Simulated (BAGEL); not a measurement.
# C4H6 (SMILES [CH2]C([CH2])=C): ROHF/def2-SVP (density fitting with qzvpp-jkfit)

Aim: the energy change on altering one bond length of C4H6 at ROHF/def2-SVP (density fitting with qzvpp-jkfit), from 2 runs. 

The results are computed with BAGEL 1.2.2.

5 further runs of the same task are left out: 3 that didn't finish, 2 set aside as unsound or not needed. Runs told in other sessions of the task aren't counted.

**1. The structure to begin with**

C4H6 has 10 atoms, charge 0, and is taken as a triplet. As SMILES, `[CH2]C([CH2])=C`. Geometry: relaxed at GFN2-xTB.

Bond lengths: C1–C2 1.402 Å, C2–C3 1.402 Å, C2–C4 1.402 Å, C1–H5 1.074 Å, C1–H6 1.074 Å, C3–H7 1.074 Å, C3–H8 1.074 Å, C4–H9 1.074 Å, C4–H10 1.074 Å. Some angles: C1–C2–C3 120.0°, C1–C2–C4 120.0°, C3–C2–C4 120.0°, C2–C1–H5 121.0°, C2–C1–H6 121.1°, C2–C3–H7 121.0°, C2–C3–H8 121.0°, C2–C4–H9 121.0°, C2–C4–H10 121.0°, H5–C1–H6 118.0°.

**2. A single-point energy at ROHF/def2-SVP (density fitting with qzvpp-jkfit)**

Contents of job.json:

```json
{ "bagel" : [

{
  "title" : "molecule",
  "basis" : "svp",
  "df_basis" : "qzvpp-jkfit",
  "angstrom" : true,
  "geometry" : [
    { "atom" : "C", "xyz" : [   -0.561420,    0.774400,   -1.024490 ] },
    { "atom" : "C", "xyz" : [    0.000480,   -0.000760,   -0.000580 ] },
    { "atom" : "C", "xyz" : [   -0.628210,   -1.185750,    0.406860 ] },
    { "atom" : "C", "xyz" : [    1.190500,    0.409810,    0.616580 ] },
    { "atom" : "H", "xyz" : [   -0.094210,    1.686090,   -1.347930 ] },
    { "atom" : "H", "xyz" : [   -1.472530,    0.476420,   -1.508640 ] },
    { "atom" : "H", "xyz" : [   -1.540860,   -1.513330,   -0.053850 ] },
    { "atom" : "H", "xyz" : [   -0.213570,   -1.790750,    1.191860 ] },
    { "atom" : "H", "xyz" : [    1.684970,    1.314790,    0.317120 ] },
    { "atom" : "H", "xyz" : [    1.634850,   -0.170920,    1.403060 ] }
  ]
},
{ "title" : "rohf", "nopen" : 2 },
{ "title" : "print", "file" : "orbitals.molden", "orbitals" : true }

]}
```

Started as:

```
$ BAGEL_NUM_THREADS=1 BAGEL job.json > job.out
```

What it wrote:

```text
* using 1 threads per process

  ===============================================================
  ===============================================================

  *** Geometry ***

  { "atom" : "C", "xyz" : [     -1.060930,      1.463404,     -1.936006 ] },
  { "atom" : "C", "xyz" : [      0.000907,     -0.001436,     -0.001096 ] },
  { "atom" : "C", "xyz" : [     -1.187145,     -2.240743,      0.768854 ] },
  { "atom" : "C", "xyz" : [      2.249719,      0.774429,      1.165167 ] },
  { "atom" : "H", "xyz" : [     -0.178031,      3.186248,     -2.547219 ] },
  { "atom" : "H", "xyz" : [     -2.782678,      0.900303,     -2.850916 ] },
  { "atom" : "H", "xyz" : [     -2.911803,     -2.859779,     -0.101762 ] },
  { "atom" : "H", "xyz" : [     -0.403589,     -3.384027,      2.252289 ] },
  { "atom" : "H", "xyz" : [      3.184132,      2.484593,      0.599270 ] },
  { "atom" : "H", "xyz" : [      3.089419,     -0.322992,      2.651399 ] },

  Number of auxiliary basis functions:      408

  Since a DF basis is specified, we compute 2- and 3-index integrals:
    o Being stored without compression. Storage requirement is 0.024 GB

  Number of basis functions:       86
  Number of electrons      :       30

    * METHOD: MOLECULE                             0.15

  *** Open-shell HF ***

  === Nuclear Repulsion ===
   106.2997310450

      * DIIS with orbital gradients will be used.

  === ROHF iteration (svp) ===
      0       -154.64509771          0.02598651           0.07
      1       -154.74431599          0.00899595           0.09
      2       -154.75378315          0.00331956           0.07
      3       -154.75494179          0.00082568           0.07
      4       -154.75506444          0.00016210           0.07
      5       -154.75506821          0.00001211           0.07
      6       -154.75506789          0.00000216           0.07
      7       -154.75506810          0.00000074           0.07
      8       -154.75506812          0.00000033           0.07
      9       -154.75506813          0.00000026           0.08
     10       -154.75506813          0.00000016           0.07
     11       -154.75506813          0.00000009           0.07
     12       -154.75506813          0.00000004           0.07
     13       -154.75506813          0.00000001           0.07
     14       -154.75506813          0.00000001           0.07
    * SCF iteration converged.

    * S^2 (ROHF) is 2.0000

    * Permanent dipole moment:
           (    0.001031,    -0.000948,    -0.001356) a.u.

    * METHOD: ROHF                                 1.14

    * METHOD: PRINT                                0.01

  ===============================================================
```

Run time: 1.6 s. Hardware: 1 thread of Arm Neoverse V2, shared host; peak memory 0.097 GiB.

**3. The distorted shape, same level**

Contents of job.json:

```json
{ "bagel" : [

{
  "title" : "molecule",
  "basis" : "svp",
  "df_basis" : "qzvpp-jkfit",
  "angstrom" : "true",
  "geometry" : [
    { "atom" : "C", "xyz" : [      -0.631492,       0.637665,      -0.975981 ] },
    { "atom" : "C", "xyz" : [      -0.069592,      -0.137495,       0.047929 ] },
    { "atom" : "C", "xyz" : [      -0.698282,      -1.322485,       0.455369 ] },
    { "atom" : "C", "xyz" : [       1.120428,       0.273075,       0.665089 ] },
    { "atom" : "H", "xyz" : [      -0.094210,       1.686090,      -1.347930 ] },
    { "atom" : "H", "xyz" : [      -1.542602,       0.339685,      -1.460131 ] },
    { "atom" : "H", "xyz" : [      -1.610932,      -1.650065,      -0.005341 ] },
    { "atom" : "H", "xyz" : [      -0.283642,      -1.927485,       1.240369 ] },
    { "atom" : "H", "xyz" : [       1.614898,       1.178055,       0.365629 ] },
    { "atom" : "H", "xyz" : [       1.564778,      -0.307655,       1.451569 ] }
  ]
},

{
  "title" : "rohf",
  "nopen" : 2
},

{
  "title" : "print",
  "file" : "orbitals.molden",
  "orbitals" : "true"
}

]}
```

Started as:

```
$ BAGEL_NUM_THREADS=1 BAGEL job.json > job.out
```

What it wrote:

```text
* using 1 threads per process

  ===============================================================
  ===============================================================

  *** Geometry ***

  { "atom" : "C", "xyz" : [     -1.193347,      1.205012,     -1.844337 ] },
  { "atom" : "C", "xyz" : [     -0.131510,     -0.259828,      0.090573 ] },
  { "atom" : "C", "xyz" : [     -1.319562,     -2.499134,      0.860523 ] },
  { "atom" : "C", "xyz" : [      2.117302,      0.516037,      1.256836 ] },
  { "atom" : "H", "xyz" : [     -0.178031,      3.186248,     -2.547219 ] },
  { "atom" : "H", "xyz" : [     -2.915095,      0.641912,     -2.759248 ] },
  { "atom" : "H", "xyz" : [     -3.044220,     -3.118171,     -0.010093 ] },
  { "atom" : "H", "xyz" : [     -0.536006,     -3.642419,      2.343958 ] },
  { "atom" : "H", "xyz" : [      3.051715,      2.226201,      0.690939 ] },
  { "atom" : "H", "xyz" : [      2.957002,     -0.581384,      2.743068 ] },

  Number of auxiliary basis functions:      408

  Since a DF basis is specified, we compute 2- and 3-index integrals:
    o Being stored without compression. Storage requirement is 0.024 GB

  Number of basis functions:       86
  Number of electrons      :       30

    * METHOD: MOLECULE                             0.15

  *** Open-shell HF ***

  === Nuclear Repulsion ===
   105.7234827924

      * DIIS with orbital gradients will be used.

  === ROHF iteration (svp) ===
      0       -154.63042139          0.02596670           0.07
      1       -154.73042860          0.00932133           0.07
      2       -154.74058576          0.00358160           0.07
      3       -154.74196524          0.00084263           0.07
      4       -154.74209712          0.00016625           0.08
      5       -154.74210136          0.00001818           0.07
      6       -154.74210097          0.00000549           0.07
      7       -154.74210119          0.00000400           0.07
      8       -154.74210121          0.00000297           0.11
      9       -154.74210122          0.00000201           0.08
     10       -154.74210123          0.00000081           0.08
     11       -154.74210124          0.00000036           0.08
     12       -154.74210124          0.00000014           0.08
     13       -154.74210125          0.00000005           0.08
     14       -154.74210125          0.00000003           0.07
     15       -154.74210125          0.00000001           0.07
     16       -154.74210125          0.00000001           0.07
     17       -154.74210125          0.00000001           0.07
    * SCF iteration converged.

    * S^2 (ROHF) is 2.0000

    * Permanent dipole moment:
           (    0.006234,     0.027679,    -0.018977) a.u.

    * METHOD: ROHF                                 1.48

    * METHOD: PRINT                                0.02

  ===============================================================
```

It took 1.9 s on 1 thread of Arm Neoverse V2, shared host; peak memory 0.097 GiB.

**4. What came out**

Level: ROHF/def2-SVP (density fitting with qzvpp-jkfit).

| quantity | value |
| --- | --- |
| first shape: total energy | -154.75507 Eh |
| first shape: dipole moment | 0.00 D |
| first shape: ⟨S²⟩ | 2.000 |
| distorted shape: total energy | -154.74210 Eh |
| distorted shape: dipole moment | 0.09 D |
| distorted shape: ⟨S²⟩ | 2.000 |
| energy change with the C1–H5 bond stretched from 1.074 to 1.235 Å | 0.353 eV |

With the C1–H5 bond stretched from 1.074 to 1.235 Å the energy rises by 0.35 eV (8.1 kcal/mol). The first shape isn't relaxed at this level, so the change isn't measured from a minimum.
